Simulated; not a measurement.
## Nudged elastic band run: BH$_{8}$NSi

Input:

```yaml
crystal:
  periodic: [false, false, false]
  atoms:
    - { symbol: B, position_ang: [-0.025799, -1.047425, -0.594089] }
    - { symbol: H, position_ang: [-0.145192, -1.894136, 0.250637] }
    - { symbol: H, position_ang: [0.978486, -0.960704, -1.249154] }
    - { symbol: "N", position_ang: [-1.06641, -0.152036, -0.816402] }
    - { symbol: H, position_ang: [-1.931817, -0.183937, -0.317874] }
    - { symbol: H, position_ang: [-1.034079, 0.560346, -1.516032] }
    - { symbol: Si, position_ang: [-0.419646, 2.872691, 1.461614] }
    - { symbol: H, position_ang: [-1.829831, 2.701125, 1.037266] }
    - { symbol: H, position_ang: [-0.308592, 4.10685, 2.274589] }
    - { symbol: H, position_ang: [0.444852, 2.994576, 0.265705] }
    - { symbol: H, position_ang: [0.000228, 1.708652, 2.273641] }
basis:
  gaussian: { orbitals: def2-SVP }
hamiltonian:
  xc: hf
neb:
  order_check: false
  images: 5
  f_tol: 0.05
  max_iterations: 60
  final_atoms:
    - { symbol: B, position_ang: [-0.05902769, 0.86170245, -0.69556861] }
    - { symbol: H, position_ang: [-0.52734173, -1.31046977, 2.78527653] }
    - { symbol: H, position_ang: [1.03202423, 0.47918817, -1.03516255] }
    - { symbol: "N", position_ang: [-1.15170207, 0.07903043, -1.04596004] }
    - { symbol: H, position_ang: [-1.0621677, -0.77527298, -1.55815083] }
    - { symbol: H, position_ang: [-2.0975408, 0.3061764, -0.81622342] }
    - { symbol: Si, position_ang: [-0.27025335, 2.6084794, 0.34865881] }
    - { symbol: H, position_ang: [-1.69786861, 2.90149653, 0.66438315] }
    - { symbol: H, position_ang: [0.4702189, 2.55664124, 1.63863309] }
    - { symbol: H, position_ang: [0.26308426, 3.76471903, -0.4219531] }
    - { symbol: H, position_ang: [-0.23722543, -0.76568889, 3.20596796] }
  initial_path:
    images:
      - { positions_ang: [[-0.025799, -1.047425, -0.594089], [-0.145192, -1.894136, 0.250637], [0.978486, -0.960704, -1.249154], [-1.06641, -0.152036, -0.816402], [-1.931817, -0.183937, -0.317874], [-1.034079, 0.560346, -1.516032], [-0.419646, 2.872691, 1.461614], [-1.829831, 2.701125, 1.037266], [-0.308592, 4.10685, 2.274589], [0.444852, 2.994576, 0.265705], [0.000228, 1.708652, 2.273641]] }
      - { positions_ang: [[-0.02525824, -0.70025113, -0.40260861], [-0.09539049, -1.2705329, 0.6737553], [0.98398604, -0.64677802, -1.04401155], [-1.17103445, -0.0918252, -0.80074588], [-1.97552641, -0.38125608, -0.43435836], [-1.23107382, 0.65912439, -1.47212009], [-0.36355898, 2.61764046, 1.21378414], [-1.75487089, 2.66016361, 0.83785633], [-0.20877585, 3.45459608, 2.23548496], [0.5339851, 2.98556359, 0.18961362], [-0.03028201, 1.41955721, 2.07325112]] }
      - { positions_ang: [[-0.02471747, -0.35307726, -0.21112821], [-0.04558897, -0.64692981, 1.0968736], [0.98948607, -0.33285204, -0.8388691], [-1.27565891, -0.0316144, -0.78508977], [-2.01923581, -0.57857515, -0.55084271], [-1.42806864, 0.75790279, -1.42820817], [-0.30747196, 2.36258992, 0.96595429], [-1.67991077, 2.61920222, 0.63844667], [-0.10895971, 2.80234216, 2.19638093], [0.6231182, 2.97655117, 0.11352224], [-0.06079202, 1.13046242, 1.87286124]] }
      - { positions_ang: [[-0.02417671, -0.00590338, -0.01964782], [0.00421254, -0.02332671, 1.5199919], [0.99498611, -0.01892606, -0.63372665], [-1.38028336, 0.02859639, -0.76943365], [-2.06294522, -0.77589423, -0.66732707], [-1.62506346, 0.85668118, -1.38429626], [-0.25138495, 2.10753937, 0.71812443], [-1.60495066, 2.57824083, 0.439037], [-0.00914356, 2.15008823, 2.15727689], [0.7122513, 2.96753876, 0.03743087], [-0.09130203, 0.84136762, 1.67247136]] }
      - { positions_ang: [[-0.0357937, 0.28329856, -0.24495475], [-0.17297222, -0.4523744, 1.94175344], [1.00733215, 0.14711202, -0.76753862], [-1.3040896, 0.04540774, -0.86160912], [-1.72935271, -0.77568715, -0.96426832], [-1.78255591, 0.67317959, -1.19493864], [-0.25767441, 2.27451938, 0.59496923], [-1.63592331, 2.68599273, 0.51415238], [0.15064393, 2.2856059, 1.98439563], [0.56252895, 3.23326552, -0.11569712], [-0.13994317, 0.30568212, 2.18363689]] }
      - { positions_ang: [[-0.04741069, 0.5725005, -0.47026168], [-0.35015698, -0.88142208, 2.36351499], [1.01967819, 0.31315009, -0.90135058], [-1.22789583, 0.06221908, -0.95378458], [-1.39576021, -0.77548006, -1.26120958], [-1.94004835, 0.489678, -1.00558103], [-0.26396388, 2.44149939, 0.47181402], [-1.66689596, 2.79374463, 0.58926777], [0.31043141, 2.42112357, 1.81151436], [0.41280661, 3.49899227, -0.26882511], [-0.1885843, -0.23000339, 2.69480243]] }
      - { positions_ang: [[-0.05902769, 0.86170245, -0.69556861], [-0.52734173, -1.31046977, 2.78527653], [1.03202423, 0.47918817, -1.03516255], [-1.15170207, 0.07903043, -1.04596004], [-1.0621677, -0.77527298, -1.55815083], [-2.0975408, 0.3061764, -0.81622342], [-0.27025335, 2.6084794, 0.34865881], [-1.69786861, 2.90149653, 0.66438315], [0.4702189, 2.55664124, 1.63863309], [0.26308426, 3.76471903, -0.4219531], [-0.23722543, -0.76568889, 3.20596796]] }
```

Launched with:

```bash
$ dft run input.yaml --threads 1 --pin off --max-ram 2048MiB --backend cpu --events-out ev --progress --plain --runs-dir out
```

Output, in part (warnings, iteration lines):

```
NEB end point (image 0): max|allowed force component| = 1.725e-2 eV/Å (the criterion of neb.relax_end_points is 1.000e-2)
NEB end point (image 6): max|allowed force component| = 1.930e-2 eV/Å (the criterion of neb.relax_end_points is 1.000e-2)
NEB iter   1: max|band force component| = 1.246e1 eV/Å  barrier→ = 6.7291 eV  barrier← = 5.9973 eV  Δτ_max = 0.2000 Å  (236 SCF iters)
NEB iter   2: max|band force component| = 2.303e0 eV/Å  barrier→ = 4.8300 eV  barrier← = 4.0982 eV  Δτ_max = 0.2000 Å  (156 SCF iters)
NEB iter   3: max|band force component| = 1.752e0 eV/Å  barrier→ = 3.7741 eV  barrier← = 3.0423 eV  Δτ_max = 0.2000 Å  (153 SCF iters)
NEB iter   4: max|band force component| = 1.222e0 eV/Å  barrier→ = 3.2207 eV  barrier← = 2.4888 eV  Δτ_max = 0.1567 Å  (150 SCF iters)
NEB iter   5: max|band force component| = 1.204e0 eV/Å  barrier→ = 2.9876 eV  barrier← = 2.2558 eV  Δτ_max = 0.1999 Å  (153 SCF iters)
NEB iter   6: max|band force component| = 8.594e-1 eV/Å  barrier→ = 2.6567 eV  barrier← = 1.9248 eV  Δτ_max = 0.2000 Å  (153 SCF iters)
NEB iter   7: max|band force component| = 7.211e-1 eV/Å  barrier→ = 2.2798 eV  barrier← = 1.5480 eV  Δτ_max = 0.1379 Å  (151 SCF iters)
NEB iter   8: max|band force component| = 7.875e-1 eV/Å  barrier→ = 2.1493 eV  barrier← = 1.4174 eV  Δτ_max = 0.0706 Å  (146 SCF iters)
NEB iter   9: max|band force component| = 4.603e-1 eV/Å  barrier→ = 2.0714 eV  barrier← = 1.3395 eV  CI = image 3  Δτ_max = 0.1392 Å  (146 SCF iters)
NEB iter  10: max|band force component| = 1.129e0 eV/Å  barrier→ = 2.1365 eV  barrier← = 1.4046 eV  CI = image 3  Δτ_max = 0.1406 Å  (145 SCF iters)
NEB iter  11: max|band force component| = 1.295e0 eV/Å  barrier→ = 2.1940 eV  barrier← = 1.4621 eV  CI = image 3  Δτ_max = 0.1989 Å  (146 SCF iters)
NEB iter  12: max|band force component| = 1.456e0 eV/Å  barrier→ = 2.1805 eV  barrier← = 1.4486 eV  CI = image 3  Δτ_max = 0.1983 Å  (145 SCF iters)
NEB iter  13: max|band force component| = 1.537e0 eV/Å  barrier→ = 2.0418 eV  barrier← = 1.3099 eV  CI = image 3  Δτ_max = 0.1976 Å  (152 SCF iters)
NEB iter  14: max|band force component| = 1.598e0 eV/Å  barrier→ = 1.8845 eV  barrier← = 1.1526 eV  CI = image 3  Δτ_max = 0.1959 Å  (152 SCF iters)
NEB iter  15: max|band force component| = 1.876e0 eV/Å  barrier→ = 1.8788 eV  barrier← = 1.1470 eV  CI = image 3  Δτ_max = 0.1968 Å  (145 SCF iters)
NEB iter  16: max|band force component| = 2.340e0 eV/Å  barrier→ = 2.0956 eV  barrier← = 1.3638 eV  CI = image 3  Δτ_max = 0.1983 Å  (146 SCF iters)
NEB iter  17: max|band force component| = 2.664e0 eV/Å  barrier→ = 2.2208 eV  barrier← = 1.4890 eV  CI = image 3  Δτ_max = 0.2000 Å  (153 SCF iters)
NEB iter  18: max|band force component| = 2.414e0 eV/Å  barrier→ = 2.6264 eV  barrier← = 1.8946 eV  CI = image 3  Δτ_max = 0.2000 Å  (151 SCF iters)
NEB iter  19: max|band force component| = 2.219e0 eV/Å  barrier→ = 2.8944 eV  barrier← = 2.1625 eV  CI = image 3  Δτ_max = 0.2000 Å  (150 SCF iters)
NEB iter  20: max|band force component| = 1.915e0 eV/Å  barrier→ = 3.1382 eV  barrier← = 2.4064 eV  CI = image 3  Δτ_max = 0.1989 Å  (152 SCF iters)
NEB iter  21: max|band force component| = 1.917e0 eV/Å  barrier→ = 2.9470 eV  barrier← = 2.2152 eV  CI = image 3  Δτ_max = 0.2000 Å  (150 SCF iters)
NEB iter  22: max|band force component| = 1.793e0 eV/Å  barrier→ = 2.8479 eV  barrier← = 2.1161 eV  CI = image 3  Δτ_max = 0.2000 Å  (146 SCF iters)
NEB iter  23: max|band force component| = 6.377e-1 eV/Å  barrier→ = 2.7784 eV  barrier← = 2.0465 eV  CI = image 3  Δτ_max = 0.2000 Å  (147 SCF iters)
NEB iter  24: max|band force component| = 4.561e-1 eV/Å  barrier→ = 2.7294 eV  barrier← = 1.9976 eV  CI = image 3  Δτ_max = 0.1976 Å  (147 SCF iters)
NEB iter  25: max|band force component| = 5.951e-1 eV/Å  barrier→ = 2.7022 eV  barrier← = 1.9704 eV  CI = image 3  Δτ_max = 0.1001 Å  (155 SCF iters)
NEB iter  26: max|band force component| = 3.994e-1 eV/Å  barrier→ = 2.6875 eV  barrier← = 1.9557 eV  CI = image 3  Δτ_max = 0.1000 Å  (145 SCF iters)
NEB iter  27: max|band force component| = 3.024e-1 eV/Å  barrier→ = 2.6754 eV  barrier← = 1.9436 eV  CI = image 3  Δτ_max = 0.1003 Å  (146 SCF iters)
NEB iter  28: max|band force component| = 2.367e-1 eV/Å  barrier→ = 2.6776 eV  barrier← = 1.9458 eV  CI = image 3  Δτ_max = 0.1002 Å  (154 SCF iters)
NEB iter  29: max|band force component| = 3.011e-1 eV/Å  barrier→ = 2.6711 eV  barrier← = 1.9393 eV  CI = image 3  Δτ_max = 0.0501 Å  (155 SCF iters)
NEB iter  30: max|band force component| = 7.934e-1 eV/Å  barrier→ = 2.6714 eV  barrier← = 1.9396 eV  CI = image 3  Δτ_max = 0.0250 Å  (141 SCF iters)
NEB iter  31: max|band force component| = 2.162e-1 eV/Å  barrier→ = 2.6733 eV  barrier← = 1.9415 eV  CI = image 3  Δτ_max = 0.0500 Å  (142 SCF iters)
NEB iter  32: max|band force component| = 1.291e-1 eV/Å  barrier→ = 2.6787 eV  barrier← = 1.9469 eV  CI = image 3  Δτ_max = 0.0500 Å  (135 SCF iters)
NEB iter  33: max|band force component| = 2.100e-1 eV/Å  barrier→ = 2.6821 eV  barrier← = 1.9502 eV  CI = image 3  Δτ_max = 0.0499 Å  (137 SCF iters)
NEB iter  34: max|band force component| = 4.863e-1 eV/Å  barrier→ = 2.6627 eV  barrier← = 1.9309 eV  CI = image 3  Δτ_max = 0.0250 Å  (134 SCF iters)
NEB iter  35: max|band force component| = 3.638e-1 eV/Å  barrier→ = 2.6703 eV  barrier← = 1.9384 eV  CI = image 3  Δτ_max = 0.0500 Å  (135 SCF iters)
NEB iter  36: max|band force component| = 1.773e-1 eV/Å  barrier→ = 2.6797 eV  barrier← = 1.9478 eV  CI = image 3  Δτ_max = 0.0377 Å  (132 SCF iters)
NEB iter  37: max|band force component| = 1.369e-1 eV/Å  barrier→ = 2.6762 eV  barrier← = 1.9444 eV  CI = image 3  Δτ_max = 0.0209 Å  (135 SCF iters)
NEB iter  38: max|band force component| = 1.551e-1 eV/Å  barrier→ = 2.6710 eV  barrier← = 1.9392 eV  CI = image 3  Δτ_max = 0.0105 Å  (128 SCF iters)
NEB iter  39: max|band force component| = 1.943e-1 eV/Å  barrier→ = 2.6699 eV  barrier← = 1.9381 eV  CI = image 3  Δτ_max = 0.0209 Å  (120 SCF iters)
NEB iter  40: max|band force component| = 2.760e-1 eV/Å  barrier→ = 2.6670 eV  barrier← = 1.9352 eV  CI = image 3  Δτ_max = 0.0418 Å  (129 SCF iters)
NEB iter  41: max|band force component| = 3.165e-1 eV/Å  barrier→ = 2.6576 eV  barrier← = 1.9258 eV  CI = image 3  Δτ_max = 0.0832 Å  (143 SCF iters)
NEB iter  42: max|band force component| = 4.312e-1 eV/Å  barrier→ = 2.6385 eV  barrier← = 1.9066 eV  CI = image 3  Δτ_max = 0.1646 Å  (140 SCF iters)
NEB iter  43: max|band force component| = 6.399e-1 eV/Å  barrier→ = 2.5986 eV  barrier← = 1.8668 eV  CI = image 3  Δτ_max = 0.1954 Å  (151 SCF iters)
NEB iter  44: max|band force component| = 1.016e0 eV/Å  barrier→ = 2.4926 eV  barrier← = 1.7608 eV  CI = image 3  Δτ_max = 0.1006 Å  (144 SCF iters)
NEB iter  45: max|band force component| = 1.271e0 eV/Å  barrier→ = 2.4325 eV  barrier← = 1.7007 eV  CI = image 3  Δτ_max = 0.1003 Å  (147 SCF iters)
NEB iter  46: max|band force component| = 1.041e0 eV/Å  barrier→ = 2.3659 eV  barrier← = 1.6341 eV  CI = image 3  Δτ_max = 0.1996 Å  (142 SCF iters)
NEB iter  47: max|band force component| = 1.068e0 eV/Å  barrier→ = 2.3260 eV  barrier← = 1.5942 eV  CI = image 3  Δτ_max = 0.1985 Å  (149 SCF iters)
NEB iter  48: max|band force component| = 9.431e-1 eV/Å  barrier→ = 2.3752 eV  barrier← = 1.6434 eV  CI = image 3  Δτ_max = 0.2000 Å  (148 SCF iters)
NEB iter  49: max|band force component| = 1.285e0 eV/Å  barrier→ = 2.4075 eV  barrier← = 1.6757 eV  CI = image 3  Δτ_max = 0.1004 Å  (151 SCF iters)
NEB iter  50: max|band force component| = 1.330e0 eV/Å  barrier→ = 2.3171 eV  barrier← = 1.5852 eV  CI = image 3  Δτ_max = 0.2000 Å  (145 SCF iters)
NEB iter  51: max|band force component| = 1.427e0 eV/Å  barrier→ = 2.0992 eV  barrier← = 1.3673 eV  CI = image 3  Δτ_max = 0.1991 Å  (147 SCF iters)
NEB iter  52: max|band force component| = 1.360e0 eV/Å  barrier→ = 2.1704 eV  barrier← = 1.4386 eV  CI = image 3  Δτ_max = 0.1967 Å  (150 SCF iters)
NEB iter  53: max|band force component| = 9.708e-1 eV/Å  barrier→ = 2.2689 eV  barrier← = 1.5371 eV  CI = image 3  Δτ_max = 0.2000 Å  (156 SCF iters)
NEB iter  54: max|band force component| = 7.103e-1 eV/Å  barrier→ = 2.2023 eV  barrier← = 1.4705 eV  CI = image 3  Δτ_max = 0.1963 Å  (149 SCF iters)
NEB iter  55: max|band force component| = 1.158e0 eV/Å  barrier→ = 1.9867 eV  barrier← = 1.2549 eV  CI = image 3  Δτ_max = 0.2000 Å  (156 SCF iters)
NEB iter  56: max|band force component| = 1.118e0 eV/Å  barrier→ = 1.8131 eV  barrier← = 1.0813 eV  CI = image 3  Δτ_max = 0.1998 Å  (157 SCF iters)
NEB iter  57: max|band force component| = 1.203e0 eV/Å  barrier→ = 1.8263 eV  barrier← = 1.0945 eV  CI = image 3  Δτ_max = 0.1962 Å  (155 SCF iters)
NEB iter  58: max|band force component| = 6.518e-1 eV/Å  barrier→ = 2.0122 eV  barrier← = 1.2804 eV  CI = image 3  Δτ_max = 0.1972 Å  (157 SCF iters)
NEB iter  59: max|band force component| = 3.671e0 eV/Å  barrier→ = 1.7829 eV  barrier← = 1.0511 eV  CI = image 4  Δτ_max = 0.1968 Å  (153 SCF iters)
NEB iter  60: max|band force component| = 4.086e0 eV/Å  barrier→ = 1.9880 eV  barrier← = 1.2562 eV  CI = image 4  Δτ_max = 0.2000 Å  (156 SCF iters)
Error: NEB band did not converge after 60 iterations: max|band force component| = 4.09e0 eV/Å (threshold 5.0e-2); raise `neb.max_iterations` in a new run, which can start from the last band evaluated (`neb.initial_path`, with `crystal.atoms` and `neb.final_atoms` set to its first and last images), …
```

It did not converge within its limit. The band didn't meet its force threshold, so its energies are provisional: the largest band force was still 4.09 eV/Å, and over the last iterations the top moved between 1.78 and 2.01 eV. Neighbouring images lie up to 2.5 Å apart, so the band is torn or far too coarse. The orbitals stay closed-shell, which can raise the energy where a bond breaks towards radicals; this wasn't checked here.

Final band (atoms are numbered from 1 in the order of the input):

```
image  path coordinate (Å)  energy (eV)  B1–H2 (Å)  Si7–H11 (Å)  B1–Si7 (Å)
    0                 0.00         0.00       1.20         1.48        4.44
    1                 2.45         0.12       1.20         1.48        3.53
    2                 4.91         0.54       1.21         1.50        3.01
    3                 7.36         1.79       2.61         3.43        2.07
    4                 8.50         1.99       2.98         3.54        2.06
    5                 9.80         0.77       3.30         3.75        2.04
    6                11.10         0.73       4.13         4.42        2.05
```

Time of the run: 4.6 min on 1 thread of Arm Neoverse V2, with other jobs on the host, peak memory 0.15 GiB.
